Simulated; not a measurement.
Harmonic frequencies (cm⁻¹) at PBE0-D4/def2-TZVP from the program: 284, 284, 400, 524, 524, 716, 716, 731, 865, 922, 922, 931, 947, 947, 959, 1039, 1082, 1082, 1268, 1312, 1404, 1404, 1498, 1498, 2614, 2614, 2624, 3660, 3661, 3661.

Problem. Which molecule is it?
A. `B1NBNBN1`
B. P₄
C. `OO`
D. `O=[Si]=O`

Solution. A.

Wall times of runs on species here: PBE0-D4/def2-TZVP vibrational analysis (4 runs), 4 to 91 s each. They ran on 2 to 4 threads of AMD EPYC 7R13 or Intel Xeon 6975P-C (where recorded). Some shared hosts; development build.
